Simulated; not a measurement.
**Worked example: correlation energy of HB–AlH, singlet**

Geometry: a point of a stretch scan, not a stationary point.

```yaml
atoms:
  - { symbol: B, position_ang: [0.0000, -0.2263, 1.4389] }
  - { symbol: Al, position_ang: [0.0000, 0.1266, -0.5855] }
  - { symbol: H, position_ang: [0.0000, 0.3770, 2.4729] }
  - { symbol: H, position_ang: [0.0000, -1.3378, -2.2327] }
```

Basis 6-31G. Only valence electrons are correlated (noble-gas cores frozen), which leaves 8 electrons in 20 orbitals. Prefix R: restricted or restricted open-shell reference.

Full CI is exact within this basis and frozen core; it isn't the basis-set limit.

RHF is unstable: UHF (⟨S²⟩ = 0.88) lies 0.70 eV below the lowest RHF solution. Higher spins weren't run at this geometry and may lie near or lower.

RCCSD has a T1 diagnostic of 0.036 and a largest doubles amplitude of 0.26.

Runs differ by some tens of microhartree through their thresholds, so steps under 0.03 kcal/mol mean nothing.

```
    level  total energy (hartree)
      RHF             -267.529088
     RMP2             -267.620666
    RCCSD             -267.660826
 RCCSD(T)             -267.666160
   RCCSDT             -267.667535
RCCSDT(Q)             -267.667957
  RCCSDTQ             -267.668022
  full CI             -267.668042
```

What is the correlation energy at full CI, and what share of it do RMP2 and RCCSDT(Q) recover?

E(corr) = -267.668042 − (-267.529088) = -0.138954 hartree = -3.781 eV. RMP2: -0.091578 / -0.138954 = 65.91 %. RCCSDT(Q): -0.138869 / -0.138954 = 99.94 %.

By how many kcal/mol does RCCSD(T) miss full CI (1 hartree = 627.509 kcal/mol), and which steps make up the rest?

-267.666160 − (-267.668042) = 0.001882 hartree = 1.18 kcal/mol. Steps: RCCSDT − RCCSD(T) = -0.86, RCCSDT(Q) − RCCSDT = -0.26, RCCSDTQ − RCCSDT(Q) = -0.04, full CI − RCCSDTQ = -0.01 kcal/mol. With more than one leading determinant such errors change with state and geometry, and needn't cancel in differences.

Time and hardware: 24 timed runs behind this (inputs of 4 atoms) needed 0.42 to 82 s of wall time each (median 4.4 s), on one thread of Arm Neoverse V2. Of these: CCSD(T)/6-31G (2 runs), 0.55 to 3 s each; CCSDT(Q)/6-31G (2 runs), 0.85 to 5.5 s each; CCSDTQ/6-31G, 11 s. Launch command: `dft run in.yaml --threads 1 --pin off --events-out ev --progress --plain --max-ram 2393MiB`. This isn't a like-for-like benchmark. The hosts were shared, so the times are rough. The program was a development build.
